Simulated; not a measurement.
# SiNH (singlet): trial inputs and their diagnosis at distance N2–H3 = 1.850 Å

2 inputs are run for SiNH (singlet) as typed; the log has to tell whether the result can be used and what must change.

Computed with an electronic-structure code, Gaussian basis. Level: the settings change from run to run.

16 further runs of the same task are left out: 12 that didn't finish, 4 set aside as unsound or not needed.

### 1 What is computed

The geometry derives from a PBE0/def2-TZVP stationary point (not a proven minimum). One bond is set to the value named and the two fragments are kept rigid.

3 atoms, charge 0, spin multiplicity 1.

Atoms are counted from 1 here; the program's logs count them from 0.

Bond lengths: Si1–N2 1.546 Å.

### 2 Attempt 1

in.yaml

```yaml
crystal:
  periodic: [false, false, false]
  atoms:
    - {symbol: Si, position_ang: [0.000000, 0.000000, -1.647091]}
    - {symbol: N, position_ang: [0.000000, 0.000000, -0.101454]}
    - {symbol: H, position_ang: [0.000000, 0.000000, 1.748546]}
basis:
  gaussian: {orbitals: def2-SVPD}
correlation: {method: sc_nevpt2, electrons: outside_noble_gas, active_space: {window: {electrons: 2, orbitals: 2}}}
scf: {lower_state_search: off}
magnetization: {spin_polarized: true, initial_magnetization: 0}
```

The run is started by

```
$ dft run in.yaml --threads 1 --pin off --events-out ev --progress --plain --max-ram 2393MiB
```

The program printed:

```text
Error: invalid value for `correlation.active_space`: it starts from restricted Hartree–Fock orbitals; set hamiltonian.xc: hf without magnetization.spin_polarized
```

It took 0.03 s on 1 thread of Arm Neoverse V1, shared host.

Diagnosis: The run was refused. An active space is asked on unrestricted orbitals. To mend it, drop spin_polarized: true.

### 3 Attempt 2

in.yaml

```yaml
crystal:
  periodic: [false, false, false]
  atoms:
    - {symbol: Si, position_ang: [0.000000, 0.000000, -1.647091]}
    - {symbol: N, position_ang: [0.000000, 0.000000, -0.101454]}
    - {symbol: H, position_ang: [0.000000, 0.000000, 1.748546]}
basis:
  gaussian: {orbitals: def2-SVP}
hamiltonian: {xc: r2scan}
correlation: {method: sc_nevpt2, electrons: valence, active_space: {window: {electrons: 2, orbitals: 2}}}
scf: {lower_state_search: full}
```

Launched as before.

The program printed:

```text
Error: invalid value for `correlation.active_space`: it starts from restricted Hartree–Fock orbitals; set hamiltonian.xc: hf without magnetization.spin_polarized
```

It took 0.03 s on 1 thread of Arm Neoverse V1, shared host.

Diagnosis: The run was refused. An active space is asked on a functional's orbitals. To mend it, start from Hartree-Fock.

### 4 How the runs ended

| attempt | level | ended | cause | time |
| --- | --- | --- | --- | --- |
| 1 | NEVPT2(2,2)/def2-SVPD | refused | an active space is asked on unrestricted orbitals | 0.03 s |
| 2 | NEVPT2(2,2)/def2-SVP | refused | an active space is asked on a functional's orbitals | 0.03 s |

2 refused.
